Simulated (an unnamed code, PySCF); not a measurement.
Gas-phase reaction (SMILES): CC(N)=O -> C[C]=O + [NH2] (NH2); the C-N bond at the site shown breaks (other sites are not compared here).

Each molecule is optimised on its own at B3LYP-D3(BJ)/def2-TZVP (unnamed code), one conformer each, not searched for the lowest. Valence correlation only, unless marked. Open shells are spin-unrestricted. No spin-orbit coupling. No relativistic terms. Basis-set limits of correlation are two-point, X^-3; Hartree-Fock from the larger set. [CCSD(T)-MP2]/basis is that difference in the basis named. Thermal terms are rigid-rotor harmonic-oscillator values from B3LYP-D3(BJ) frequencies (PySCF) at 298.15 K and 1 atm. 1 Eh = 627.5095 kcal/mol.

```csv
species,"E, RI-MP2/CBS(cc-pVTZ,cc-pVQZ)+[CCSD(T)-MP2]/cc-pVTZ (unnamed code) (Eh)","E, PBE/def2-TZVPD (unnamed code) (Eh)",H - E (Eh)
CC(N)=O,-209.00003,-209.05834,0.07937
C[C]=O,-153.01226,-153.06280,0.04793
[NH2] (NH2),-55.82213,-55.83093,0.02268
```

Problem. Work out ΔE and ΔH at 298.15 K at the first level, then ΔH at the second.

Solution. 
1. ΔE = [(-153.01226) + (-55.82213)] - [(-209.00003)] = 0.16564 Eh = 103.9 kcal/mol at RI-MP2/CBS(cc-pVTZ,cc-pVQZ)+[CCSD(T)-MP2]/cc-pVTZ.
2. The terms H - E add up to -0.00876 Eh, so ΔH = (0.16564 + (-0.00876))×627.5095 = 98.4 kcal/mol.
3. At PBE/def2-TZVPD the same steps give ΔE = 103.3 and ΔH = 97.8 kcal/mol, a shift of -0.6 from the first level.
4. Tabulated enthalpies of formation (CC(N)=O -57.0 kcal/mol, G2/97 table; C[C]=O -2.3 kcal/mol, ATcT 1.112; [NH2] (NH2) 45.1 kcal/mol, G2/97 table) give ΔH = 99.8, so the errors are -1.4 and -2.0 kcal/mol; the tables hold anharmonic motion, scalar relativity, spin-orbit effects, and any other conformers, which both levels lack, and core correlation, which the frozen-core level lacks. G2/97 and CRC values are older and not checked against later work.
